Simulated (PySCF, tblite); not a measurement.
# C3H3NO2, a complex of two parts: NMR shifts, interaction energy, infrared bands, spin-spin couplings and core binding energies, part 3 of 3

tblite 0.8.0 and PySCF 2.14.0. Atoms count from 0, parts from 1. Earlier steps stand in the parts before.

## (9) X-ray photoelectron lines: SCAN, X2C

Job settings and geometry (Å):

```
{"job": {"kind": "xps", "holes": 3}, "charge": 0, "multiplicity": 1, "parts": [{"atoms": "0-2", "charge": 0, "multiplicity": 1}, {"atoms": "3-8", "charge": 0, "multiplicity": 1}]}
O     -0.849891    -0.457942     0.382406
C     -0.014479     0.060452    -0.237114
O      0.809284     0.565886    -0.873229
C     -0.837647    -0.103718     3.804661
C      0.179632     0.679305     3.125048
N      0.983035     1.294930     2.565363
H     -1.491315     0.552315     4.395808
H     -1.442960    -0.636414     3.058443
H     -0.369076    -0.836170     4.475067
```

Method: delta-SCF UKS SCAN, pcX-2 on the ionised atom, pcseg-1 elsewhere, spin-free X2C.

The program printed:

```text
ground state, core basis on atom 0 (O), 130 functions
  cycle   1  E = -321.20219970  |g| = 9.29e-01
  cycle   2  E = -320.70021533  |g| = 1.86e+00
  cycle   3  E = -321.34337819  |g| = 2.85e-01
  cycle   4  E = -321.35894107  |g| = 1.33e-01
  cycle   5  E = -321.36255886  |g| = 2.86e-02
  cycle   6  E = -321.36270140  |g| = 1.73e-02
  cycle   7  E = -321.36273244  |g| = 1.13e-02
  cycle   8  E = -321.36275534  |g| = 2.13e-03
  cycle   9  E = -321.36275836  |g| = 2.67e-04
  E(ground) = -321.37516757 Eh
hole in O 1s of atom 0
  cycle   1  E = -300.68306868  |g| = 2.22e+00
  cycle   2  E = -299.01879773  |g| = 2.72e+00
  cycle   3  E = -300.89831231  |g| = 1.16e+00
  cycle   4  E = -301.24251292  |g| = 7.92e-01
  cycle   5  E = -301.46305558  |g| = 1.81e-01
  cycle   6  E = -301.47092970  |g| = 1.46e-01
  cycle   7  E = -301.47901746  |g| = 5.52e-02
  cycle   8  E = -301.48041760  |g| = 7.32e-03
  cycle   9  E = -301.48044502  |g| = 1.92e-03
  cycle  10  E = -301.48044645  |g| = 1.03e-03
  cycle  11  E = -301.48044740  |g| = 3.00e-04
  E(ion) = -301.49484303 Eh   <S^2> = 0.7644   hole on atom = 1.000   binding energy = 540.971 eV
ground state, core basis on atom 1 (C), 130 functions
  cycle   1  E = -321.34041355  |g| = 9.43e-02
  cycle   2  E = -321.33374438  |g| = 2.00e-01
  cycle   3  E = -321.34120615  |g| = 3.75e-02
  cycle   4  E = -321.34133129  |g| = 2.89e-02
  cycle   5  E = -321.34148272  |g| = 4.25e-03
  cycle   6  E = -321.34148408  |g| = 8.45e-04
  cycle   7  E = -321.34148436  |g| = 9.56e-05
  E(ground) = -321.35883738 Eh
hole in C 1s of atom 1
  cycle   1  E = -309.91718043  |g| = 1.49e+00
  cycle   2  E = -304.03496891  |g| = 2.85e+00
  cycle   3  E = -301.75993235  |g| = 2.61e+00
  cycle   4  E = -310.33631798  |g| = 4.51e-01
  cycle   5  E = -309.72525385  |g| = 9.98e-01
  cycle   6  E = -310.36347868  |g| = 3.55e-01
  cycle   7  E = -310.40132601  |g| = 1.81e-01
  cycle   8  E = -310.40817931  |g| = 1.36e-01
  cycle   9  E = -310.41415369  |g| = 7.11e-02
  cycle  10  E = -310.41631070  |g| = 3.36e-02
  cycle  11  E = -310.15049350  |g| = 4.54e-01
  cycle  12  E = -310.41692887  |g| = 1.15e-02
  cycle  13  E = -310.41703467  |g| = 4.60e-03
  cycle  14  E = -310.41703811  |g| = 3.76e-03
  cycle  15  E = -310.41705635  |g| = 9.54e-04
  cycle  16  E = -310.41705752  |g| = 3.62e-04
  E(ion) = -310.43428757 Eh   <S^2> = 0.7853   hole on atom = 1.000   binding energy = 297.272 eV
ground state, core basis on atom 4 (C), 130 functions
  cycle   1  E = -321.33746864  |g| = 6.51e-02
  cycle   2  E = -321.33680158  |g| = 6.74e-02
  cycle   3  E = -321.33722250  |g| = 4.66e-02
  cycle   4  E = -321.33757636  |g| = 2.27e-02
  cycle   5  E = -321.33768581  |g| = 2.48e-03
  cycle   6  E = -321.33768660  |g| = 1.29e-03
  cycle   7  E = -321.33768842  |g| = 2.84e-04
  E(ground) = -321.35582089 Eh
hole in C 1s of atom 4
  cycle   1  E = -310.04812613  |g| = 1.50e+00
  cycle   2  E = -303.52031149  |g| = 2.77e+00
  cycle   3  E = -301.24113574  |g| = 2.58e+00
  cycle   4  E = -310.41418517  |g| = 6.60e-01
  cycle   5  E = -310.41105715  |g| = 6.42e-01
  cycle   6  E = -310.55115062  |g| = 2.65e-01
  cycle   7  E = -310.57635215  |g| = 1.08e-01
  cycle   8  E = -310.58047097  |g| = 5.60e-02
  cycle   9  E = -310.58140823  |g| = 4.52e-02
  cycle  10  E = -310.58229741  |g| = 9.37e-03
  cycle  11  E = -310.58235530  |g| = 3.18e-03
  cycle  12  E = -310.58237115  |g| = 2.13e-03
  cycle  13  E = -310.58238393  |g| = 1.23e-03
  cycle  14  E = -310.58238939  |g| = 2.75e-04
  E(ion) = -310.59857857 Eh   <S^2> = 0.8256   hole on atom = 1.000   binding energy = 292.719 eV

== part 1 alone, relaxed ==
ground state, core basis on atom 0 (O), 73 functions
  cycle   1  E = -188.52225872  |g| = 8.51e-01
  cycle   2  E = -188.14668759  |g| = 1.68e+00
  cycle   3  E = -188.63747727  |g| = 2.11e-01
  cycle   4  E = -188.64320743  |g| = 1.32e-01
  cycle   5  E = -188.64644056  |g| = 1.41e-02
  cycle   6  E = -188.64646712  |g| = 4.79e-03
  cycle   7  E = -188.64647259  |g| = 6.02e-04
  cycle   8  E = -188.64647219  |g| = 4.71e-05
  E(ground) = -188.65119958 Eh
hole in O 1s of atom 0
  cycle   1  E = -167.96060016  |g| = 2.22e+00
  cycle   2  E = -166.96290394  |g| = 2.48e+00
  cycle   3  E = -168.18196702  |g| = 1.18e+00
  cycle   4  E = -168.63097526  |g| = 5.79e-01
  cycle   5  E = -168.74704244  |g| = 1.19e-01
  cycle   6  E = -168.75149774  |g| = 3.31e-02
  cycle   7  E = -168.75191489  |g| = 6.35e-03
  cycle   8  E = -168.75193254  |g| = 9.11e-04
  cycle   9  E = -168.75193305  |g| = 3.26e-04
  E(ion) = -168.75870118 Eh   <S^2> = 0.7644   hole on atom = 1.000   binding energy = 541.302 eV
ground state, core basis on atom 1 (C), 73 functions
  cycle   1  E = -188.62392625  |g| = 9.78e-02
  cycle   2  E = -188.61634445  |g| = 2.13e-01
  cycle   3  E = -188.62485785  |g| = 3.65e-02
  cycle   4  E = -188.62498429  |g| = 2.75e-02
  cycle   5  E = -188.62512121  |g| = 8.13e-04
  cycle   6  E = -188.62512090  |g| = 1.38e-04
  E(ground) = -188.63486681 Eh
hole in C 1s of atom 1
  cycle   1  E = -177.19535613  |g| = 1.49e+00
  cycle   2  E = -176.28775918  |g| = 2.07e+00
  cycle   3  E = -177.49533868  |g| = 7.53e-01
  cycle   4  E = -177.68388851  |g| = 1.30e-01
  cycle   5  E = -177.68903666  |g| = 2.87e-02
  cycle   6  E = -177.68929457  |g| = 8.58e-03
  cycle   7  E = -177.68913342  |g| = 2.24e-02
  cycle   8  E = -177.68933048  |g| = 1.39e-03
  cycle   9  E = -177.68933463  |g| = 5.71e-04
  cycle  10  E = -177.68933474  |g| = 1.15e-04
  E(ion) = -177.69903010 Eh   <S^2> = 0.7759   hole on atom = 1.000   binding energy = 297.579 eV

== part 2 alone, relaxed ==
ground state, core basis on atom 1 (C), 88 functions
  cycle   1  E = -132.69565490  |g| = 4.24e-01
  cycle   2  E = -132.50729731  |g| = 9.67e-01
  cycle   3  E = -132.73075585  |g| = 1.98e-01
  cycle   4  E = -132.74026952  |g| = 2.05e-02
  cycle   5  E = -132.74036365  |g| = 7.36e-03
  cycle   6  E = -132.74037500  |g| = 2.29e-03
  cycle   7  E = -132.74037619  |g| = 5.26e-04
  cycle   8  E = -132.74037596  |g| = 2.90e-05
  E(ground) = -132.74692693 Eh
hole in C 1s of atom 1
  cycle   1  E = -121.45564647  |g| = 1.50e+00
  cycle   2  E = -120.43059025  |g| = 2.02e+00
  cycle   3  E = -121.45443533  |g| = 1.12e+00
  cycle   4  E = -121.94999955  |g| = 2.60e-01
  cycle   5  E = -121.98194244  |g| = 9.47e-02
  cycle   6  E = -121.98705495  |g| = 2.12e-02
  cycle   7  E = -121.98738591  |g| = 8.35e-03
  cycle   8  E = -121.98750049  |g| = 4.71e-03
  cycle   9  E = -121.98758375  |g| = 2.33e-03
  cycle  10  E = -121.98760722  |g| = 4.96e-04
  cycle  11  E = -121.98760745  |g| = 9.11e-05
  E(ion) = -121.99194182 Eh   <S^2> = 0.8214   hole on atom = 1.000   binding energy = 292.658 eV
```

Wall time 21 s (1 thread of Arm Neoverse V2, shared host); peak memory 0.44 GiB.

Binding energies by hole, beside the orbital energy of the ground state; the difference holds orbital relaxation and, for a density functional, its self-interaction error:

```csv
hole,stands for,environment,ΔSCF (eV),−ε (eV),⟨S²⟩
O1s on O0,O0,oxygen bonded to C,540.97,518.7,0.764
C1s on C1,C1,carbon bonded to 2 O,297.27,278.5,0.785
C1s on C4,C4,"carbon bonded to C, N",292.72,274.8,0.826
```

Against the parts alone, each relaxed by itself:

```csv
hole,alone (eV),in the cluster,change (eV)
O1s on O0,541.30,540.97,-0.33
C1s on C1,297.58,297.27,-0.31
C1s on C4,292.66,292.72,+0.06
```

## (10) Side by side

Energies in kcal/mol, with wall time:

```csv
run,counterpoise,BSSE,electrostatic,Pauli,orbital,dispersion,time
wB97M-D3(BJ)/def2-SVPD,-2.85,0.61,-2.85,1.82,-1.17,-1.26,32 s
PBE0-D3(BJ)/def2-SVPD,-2.70,0.59,-2.64,1.65,-1.25,-1.05,13 s
```

## (11) Results

What follows sums up all 3 parts.

| quantity | value |
| --- | --- |
| binding energy (GFN2-xTB) | -2.37 kcal/mol |
| rotational constants (main isotopes) | 6.67, 1.79, 1.42 GHz |
| shieldings of C, H, O (PBE0/pcSseg-2) | C1 51.3, C4 58.0, C3 182.9, H7 29.3, H6 29.5, H8 29.6, O2 205.1, O0 213.4 ppm and more |
| largest proton shift on binding | H7, +0.24 ppm |
| interaction energy, counterpoise (wB97M-D3(BJ)/def2-SVPD) | -2.85 kcal/mol |
| superposition error | 0.61 kcal/mol |
| binding energy (with deformation) | -2.79 kcal/mol |
| strongest single infrared mode (PBE0-D3(BJ)/def2-SVPD) | 2502 cm⁻¹ |
| largest coupling of the table (B3LYP/pcJ-1) | 1J(C,H) C3–H7, 143.7 Hz |
| C1s binding energies, SCAN/pcX-2 (standing for 2 of 3 atoms) | C1 297.27, C4 292.72 eV |
| O1s binding energies, SCAN/pcX-2 (standing for 1 of 2 atoms) | O0 540.97 eV |
| range of the interaction energy over the runs of this table | -2.85 to -2.70 kcal/mol |

**Reading.** In the structure that the search hands on, at its xTB geometry, the leading contact, judged by the atoms' radii, is O0···C4 (inside the van der Waals sum, 3.04 Å). A later relaxation moves these distances. The optimisation took 3 steps and gained 0.118 eV; among the close pairs (by a distance rule), C3–C4 changed most, from 1.408 to 1.453 Å. At PBE0/pcSseg-2: Shielding is most anisotropic at N5 (span 514 ppm, paramagnetic term -371 ppm). On binding (GIAO PBE0/pcSseg-2 NMR shielding, non-relativistic, gas phase), H7 moves most among the protons, 0.24 ppm downfield. The attractive terms split as electrostatic 54 %, dispersion 24 %, orbital 22 %, against 1.82 kcal/mol of Pauli repulsion. The terms sum to the uncorrected energy, so the orbital term holds the superposition error. No mode is imaginary at PBE0-D3(BJ)/def2-SVPD; the softest lies at 35 cm⁻¹. The C1s levels kept as sound span 4.55 eV, from C4 (carbon bonded to C, N) up to C1 (carbon bonded to 2 O). Only 2 of the 3 C atoms are covered by sound results. The interaction energy runs from -2.85 (wB97M-D3(BJ)/def2-SVPD) to -2.70 kcal/mol (PBE0-D3(BJ)/def2-SVPD).
